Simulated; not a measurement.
Reaction: CH3 (SMILES [CH3], doublet) → CH3+ (parent SMILES [CH3], singlet) + e-
Each species at its own B3LYP-D3(BJ)/def2-TZVP minimum.

Quantity: adiabatic ionisation energy (0 K, harmonic B3LYP-D3(BJ) zero-point energies), in eV. Open shells are spin-unrestricted; no spin-orbit coupling. CBS(X,Y): correlation extrapolated as X^-3, Hartree-Fock from the larger set (Q,5: extrapolated as (X+1)exp(-9√X)). A bracket is a step between two methods taken in the basis named. The functionals are non-relativistic, so their misses hold any scalar relativity. '+ core + X2C': CCSD(T) terms for core correlation (cc-pwCVTZ) and scalar relativity (cc-pVTZ-DK). Full CI freezes restricted core orbitals, also for open shells; the composite that ends in it estimates full CI at the basis-set limit.

Measured: 9.84 eV (CCCBDB table in ASE).

Question: How far off this value is PBE/def2-TZVPD, in which direction, and which of these levels come nearer: r2SCAN/def2-TZVPD, wB97M-V/def2-TZVPD, CCSD(T)/CBS(cc-pVQZ,cc-pV5Z) + core + X2C?

Answer: PBE gives 10.04 eV, 0.20 eV above it. Errors of the others: r2SCAN/def2-TZVPD 0.31; wB97M-V/def2-TZVPD -0.10; CCSD(T)/CBS(cc-pVQZ,cc-pV5Z) + core + X2C 0.00; CCSD(T)/CBS(cc-pVQZ,cc-pV5Z) + [CCSDT(Q) - CCSD(T)]/cc-pVQZ + [FCI - CCSDT(Q)]/cc-pVDZ + core + X2C 0.00 eV. Nearer than PBE: wB97M-V/def2-TZVPD, CCSD(T)/CBS(cc-pVQZ,cc-pV5Z) + core + X2C, CCSD(T)/CBS(cc-pVQZ,cc-pV5Z) + [CCSDT(Q) - CCSD(T)]/cc-pVQZ + [FCI - CCSDT(Q)]/cc-pVDZ + core + X2C.
